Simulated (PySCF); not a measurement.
**C3H3O (SMILES O=C1[CH]C1) at UMP2/6-31+G(d) (spherical functions)**

Aim: the vertical ionisation energy of C3H3O at UMP2/6-31+G* (spherical functions), from 2 runs. Input form: a Python script.

The calculation is run with PySCF 2.14.0.

### 1 The system as given

C3H3O: 7 atoms, total charge 0, spin state doublet. As SMILES, `O=C1[CH]C1`. The shape is that of a GFN2-xTB optimisation.

Bond lengths: O1–C2 1.188 Å, C2–C3 1.346 Å, C2–C4 1.620 Å, C3–C4 1.466 Å, C3–H5 1.067 Å, C4–H6 1.082 Å, C4–H7 1.084 Å. Some angles: O1–C2–C3 163.3°, O1–C2–C4 137.9°, C3–C2–C4 58.4°, C2–C3–C4 70.2°, C2–C4–C3 51.4°, C2–C3–H5 136.5°, C4–C3–H5 132.0°, C2–C4–H6 107.4°, C2–C4–H7 128.1°, C3–C4–H6 121.1°.

### 2 The energy at UMP2/6-31+G(d) (spherical functions)

run.py

```python
from pyscf import gto, mp

molecule = gto.M(
    atom=[
    ('O', (-1.162790, -1.651160, 0.499680)),
    ('C', (-0.314330, -0.863700, 0.230610)),
    ('C', (0.877080, -0.265310, 0.045310)),
    ('C', (-0.197300, 0.726570, -0.057930)),
    ('H', (1.747120, -0.440160, -0.547070)),
    ('H', (-0.569260, 1.241580, 0.817650)),
    ('H', (-0.380510, 1.252180, -0.988240)),
],
    max_memory=1860,
    spin=1,
    verbose=4,
    basis='6-31+g*',
    charge=0,
)

mf = molecule.UHF()
mf.conv_tol = 1e-10
mf.kernel()
if not mf.converged:
    mf = mf.newton().run(mf.mo_coeff, mf.mo_occ)

pt = mp.MP2(mf, frozen=4).run()
etot = pt.e_tot
print('E = %.10f Eh' % etot)
```

The run is started by

```bash
OMP_NUM_THREADS=1 python run.py
```

The program printed:

```text
PySCF version 2.14.0

[INPUT] num. atoms = 7
[INPUT] num. electrons = 29
[INPUT] charge = 0
[INPUT] spin (= nelec alpha-beta = 2S) = 1
[INPUT] symmetry False subgroup None
[INPUT] Mole.unit = angstrom
[INPUT] Symbol           X                Y                Z      unit          X                Y                Z       unit  Magmom
[INPUT]  1 O     -1.162790000000  -1.651160000000   0.499680000000 AA   -2.197354640383  -3.120240187837   0.944258349923 Bohr   0.0
[INPUT]  2 C     -0.314330000000  -0.863700000000   0.230610000000 AA   -0.593997612735  -1.632156453787   0.435789741586 Bohr   0.0
[INPUT]  3 C      0.877080000000  -0.265310000000   0.045310000000 AA    1.657440989334  -0.501363238108   0.085623490704 Bohr   0.0
[INPUT]  4 C     -0.197300000000   0.726570000000  -0.057930000000 AA   -0.372842964377   1.373018310325  -0.109471834396 Bohr   0.0
[INPUT]  5 H      1.747120000000  -0.440160000000  -0.547070000000 AA    3.301578306750  -0.831781850989  -1.033812470966 Bohr   0.0
[INPUT]  6 H     -0.569260000000   1.241580000000   0.817650000000 AA   -1.075745493670   2.346246161737   1.545134565751 Bohr   0.0
[INPUT]  7 H     -0.380510000000   1.252180000000  -0.988240000000 AA   -0.719059687658   2.366277258658  -1.867502945340 Bohr   0.0

nuclear repulsion = 101.910358078677
number of shells = 38
number of NR pGTOs = 136
number of NR cGTOs = 78
basis = 6-31+g*
ecp = {}

******** <class 'pyscf.scf.uhf.UHF'> ********
method = UHF
initial guess = minao
damping factor = 0
level_shift factor = 0
DIIS = <class 'pyscf.scf.diis.CDIIS'>
diis_start_cycle = 1
diis_space = 8
diis_damp = 0
SCF conv_tol = 1e-10
SCF conv_tol_grad = None
SCF max_cycles = 50
direct_scf = True
direct_scf_tol = 1e-13
number electrons alpha = 15  beta = 14
Set gradient conv threshold to 1e-05
init E= -191.106407646181
[... the frontier-level lines of each cycle are left out ...]

cycle= 1 E= -189.954472837859  delta_E= 1.15  |g|= 0.482  |ddm|= 2.46
cycle= 2 E= -190.010390158318  delta_E= -0.0559  |g|= 0.407  |ddm|=  1.1
cycle= 3 E= -190.07535235569  delta_E= -0.065  |g|= 0.0553  |ddm|= 0.388
cycle= 4 E= -190.079008049947  delta_E= -0.00366  |g|= 0.0266  |ddm|= 0.169
cycle= 5 E= -190.080430232592  delta_E= -0.00142  |g|= 0.0195  |ddm|= 0.101
cycle= 6 E= -190.081867405087  delta_E= -0.00144  |g|= 0.0138  |ddm|= 0.109
cycle= 7 E= -190.083027504338  delta_E= -0.00116  |g|= 0.00827  |ddm|= 0.118
cycle= 8 E= -190.083386044029  delta_E= -0.000359  |g|= 0.00538  |ddm|= 0.0579
cycle= 9 E= -190.083566922039  delta_E= -0.000181  |g|= 0.00365  |ddm|= 0.0437
cycle= 10 E= -190.083667297457  delta_E= -0.0001  |g|= 0.00228  |ddm|= 0.036
cycle= 11 E= -190.083711442545  delta_E= -4.41e-05  |g|= 0.00118  |ddm|= 0.028
cycle= 12 E= -190.083721492079  delta_E= -1e-05  |g|= 0.000678  |ddm|= 0.012
cycle= 13 E= -190.083724114968  delta_E= -2.62e-06  |g|= 0.000423  |ddm|= 0.00622
cycle= 14 E= -190.08372492466  delta_E= -8.1e-07  |g|= 0.000275  |ddm|= 0.00254
cycle= 15 E= -190.083725454881  delta_E= -5.3e-07  |g|= 0.000185  |ddm|= 0.00232
cycle= 16 E= -190.083725735732  delta_E= -2.81e-07  |g|= 0.00011  |ddm|= 0.00186
cycle= 17 E= -190.083725822212  delta_E= -8.65e-08  |g|= 6.68e-05  |ddm|= 0.00108
cycle= 18 E= -190.08372584878  delta_E= -2.66e-08  |g|= 3.02e-05  |ddm|= 0.000718
cycle= 19 E= -190.08372585197  delta_E= -3.19e-09  |g|= 1.64e-05  |ddm|= 0.00025
cycle= 20 E= -190.083725852686  delta_E= -7.16e-10  |g|= 1.12e-05  |ddm|= 8.88e-05
cycle= 21 E= -190.083725852935  delta_E= -2.49e-10  |g|= 8.23e-06  |ddm|= 4.67e-05
cycle= 22 E= -190.083725853178  delta_E= -2.42e-10  |g|= 6.68e-06  |ddm|= 4.39e-05
cycle= 23 E= -190.083725853381  delta_E= -2.03e-10  |g|= 4.8e-06  |ddm|= 4.13e-05
cycle= 24 E= -190.083725853561  delta_E= -1.8e-10  |g|= 2.83e-06  |ddm|= 5.13e-05
cycle= 25 E= -190.083725853622  delta_E= -6.12e-11  |g|= 1.79e-06  |ddm|= 2.82e-05
Extra cycle  E= -190.083725853631  delta_E= -8.53e-12  |g|= 1.5e-06  |ddm|= 4.75e-06
converged SCF energy = -190.083725853631  <S^2> = 0.83356048  2S+1 = 2.0818842

******** <class 'pyscf.mp.ump2.UMP2'> ********
nocc = (np.int64(11), np.int64(10)), nmo = (74, 74)
frozen orbitals 4
E(UMP2) = -190.621639805276  E_corr = -0.537913951645047
E(SCS-UMP2) = -190.604169413987  E_corr = -0.52044356035607
E_corr(same-spin) = -0.144292132636137
E_corr(oppo-spin) = -0.393621819008909
E = -190.6216398053 Eh
```

Run time: 3.3 s. Hardware: 1 thread of Arm Neoverse V1, shared host; peak memory 0.18 GiB.

### 3 The singlet cation, same level

calc.py

```python
from pyscf import gto, scf, mp

mol = gto.M(
    atom='''
O     -2.197355    -3.120240     0.944258
C     -0.593998    -1.632156     0.435790
C      1.657441    -0.501363     0.085623
C     -0.372843     1.373018    -0.109472
H      3.301578    -0.831782    -1.033812
H     -1.075745     2.346246     1.545135
H     -0.719060     2.366277    -1.867503
''',
    unit='bohr',
    spin=0,
    basis='6-31+g*',
    max_memory=1860,
    verbose=3,
    charge=1,
)

calc0 = scf.RHF(mol)
calc0.conv_tol = 1e-10
calc0.kernel()
if not calc0.converged:
    calc0 = calc0.newton().run(calc0.mo_coeff, calc0.mo_occ)

pt = mp.MP2(calc0, frozen=4).run()
energy = pt.e_tot
print('Final energy', energy)
```

The run is started by

```bash
OMP_NUM_THREADS=1 python calc.py
```

The program printed:

```text
converged SCF energy = -189.765443626186
E(RMP2) = -190.318935232884  E_corr = -0.553491606697793
E(SCS-RMP2) = -190.303892992246  E_corr = -0.538449366059163
Final energy -190.31893523288417
```

Run time: 1.8 s. Hardware: 1 thread of Arm Neoverse V1, shared host; peak memory 0.17 GiB.

### 4 Summary of results

Level: UMP2/6-31+G* (spherical functions), 4 core orbitals frozen.

```
                                                                 quantity          value
                                              doublet C3H3O: total energy  -190.62164 Eh
                      doublet C3H3O: dipole moment (Hartree–Fock density)         3.06 D
doublet C3H3O: HOMO energy (Hartree–Fock orbitals) (highest over α and β)       -9.73 eV
 doublet C3H3O: LUMO energy (Hartree–Fock orbitals) (lowest over α and β)        0.86 eV
               doublet C3H3O: correlation energy (4 core orbitals frozen)     -537.9 mEh
                         doublet C3H3O: ⟨S²⟩ of the reference determinant          0.834
                                             singlet cation: total energy  -190.31894 Eh
                      singlet cation: HOMO energy (Hartree–Fock orbitals)      -18.18 eV
                      singlet cation: LUMO energy (Hartree–Fock orbitals)       -7.45 eV
                    singlet cation: HOMO–LUMO gap (Hartree–Fock orbitals)       10.73 eV
              singlet cation: correlation energy (4 core orbitals frozen)     -553.5 mEh
                       vertical ionisation energy (to the singlet cation)       8.237 eV
```

What this shows: The vertical ionisation energy comes to 8.24 eV (190 kcal/mol). Only the singlet of the ionised species was computed; a triplet could lie lower. Mulliken charges (singlet cation) of the mean-field density run from -0.32 on C4 to +0.38 on H6; in a basis this large or diffuse they mean little.
